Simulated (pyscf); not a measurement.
# Routes from Cl–Ga (SMILES [Cl][Ga]) [singlet] + NH₃ (SMILES N)

Candidate steps break at most two bonds and form at most two. Each was searched with GFN2-xTB (tblite) first. PySCF, gas phase, ωB97X-D3(BJ)/def2-SVP geometries. Energies: ωB97M-D3(BJ)/def2-TZVP, kcal/mol, from the separated reactants, singlet surface; ΔG‡ with ideal gas, 1 atm, RRHO with modes under 100 cm⁻¹ raised to 100, one conformer, R ln 2 for chiral ones without a mode under 150 cm⁻¹.

| products | type | ΔE‡ | ΔE | ΔG‡ 298 K | ΔG‡ 900 K | ν‡ (cm⁻¹) |
|---|---|---|---|---|---|---|
| H₂N–GaH–Cl | insertion | 55.2 | -6.3 | 61.0 | 78.9 | 1458i |
| HN=Ga–Cl + H₂ | concerted two-bond exchange | 94.9 | +64.2 | 96.9 | 112.8 | 1190i |

Row 1: On the reactant side the descent ends in a bound adduct, 12.6 kcal/mol under the separated species and 66.4 kcal/mol under the saddle at ωB97X-D3(BJ)/def2-TZVP. Row 2: On the reactant side the descent ends in a bound adduct, 12.6 kcal/mol under the separated species and 107.0 kcal/mol under the saddle at ωB97X-D3(BJ)/def2-TZVP. 

Candidates for which no direct saddle was found, with how the search ended (this doesn't prove that none exists):
- H₂N–Ga + HCl: saddle search did not converge

Plain bond fissions and candidates not yet searched are not listed, and one of them may be faster. Each barrier is that of the saddle found; lower ones may exist. One closed-shell reference is unstable to symmetry breaking; treat the single-reference values with care. Elements up to Kr have no core potential and no relativistic terms here.
